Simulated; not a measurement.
# Structure optimisation: curium, dhcp

Method: DFT, LDA (PW92), plane waves (420 eV) with PAW, scalar-relativistic. (PAW data from PBE, frozen cores regenerated.)

k-point mesh 11×11×3, Fermi-Dirac smearing 0.05 eV, starting moments 7.00 ×2, -7.00 ×2 μB. The volume is held at 95.0 % of the element's usual volume; shape and atoms relax.

Starting structure:

```xyz
4
Lattice="3.4286 0.0000 0.0000 -1.7143 2.9693 0.0000 0.0000 0.0000 11.1979" Properties=species:S:1:pos:R:3 pbc="T T T"
Cm    0.0000    0.0000    0.0000
Cm    0.0000    0.0000    5.5989
Cm    0.0000    1.9795    2.7995
Cm    1.7143    0.9898    8.3984
```

Question: What cell and pressure does it end with?

Answer: P6_3/mmc (spin ignored) with a = 3.472 Å, c = 10.917 Å (c/a = 3.144), at -4.5 GPa.

Question: How much energy does the relaxation gain?

Answer: 5.9 meV per atom.

Question: Which magnetic state does it end in?

Answer: ferrimagnetic, largest moment 6.80 μB in the atomic sphere; moments 6.80 ×2, -6.74 ×2 μB.

With an open f shell the SCF can settle in more than one state.

Timing: the run behind this (4 atoms in its input) needed 51 s of wall time on 4 threads (processor not recorded). The program was a development build.
